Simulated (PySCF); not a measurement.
Structure with atom numbers: `[cH:1]1[cH:2][n:3][n:4][cH:5][n:6]1`. Each H is labelled by its parent atom.

GIAO PBE0/pcSseg-1 shifts (PySCF 2.14, gas phase, non-relativistic, equivalent atoms averaged), each against references optimised in the same way as the molecule (TMS, NH3).

On the GFN2-xTB geometry: C5 164.0, C2 157.9, C1 153.5, N3 497.6, N4 444.7, N6 333.6, H(C5) 10.13, H(C2) 9.73, H(C1) 8.72 ppm.

What changes on the PBE0-D3(BJ)/def2-SVP geometry?

## Answers


```csv
atoms,δ (ppm),change
C5,164.8,+0.8
C2,157.4,-0.5
C1,151.9,-1.6
N3,500.9,+3.3
N4,450.5,+5.8
N6,332.1,-1.5
H(C5),9.91,-0.22
H(C2),9.44,-0.29
H(C1),8.44,-0.28
```

Bonds between heavy atoms that differ most (equivalent bonds averaged): N3–N4 1.302 → 1.317 Å, N4–C5 1.317 → 1.329 Å, C2–N3 1.320 → 1.327 Å, C5–N6 1.330 → 1.333 Å, N6–C1 1.319 → 1.322 Å. Mean change of bonds to hydrogen: C–H +0.014 Å.

Run times: of two timed runs behind this (PBE0/pcSseg-1 NMR shielding; inputs of 9 atoms), the shorter took 10 s of wall time and the longer 15 s, on one thread of Arm Neoverse N1 (where recorded). Some hosts were shared, so the times are rough.
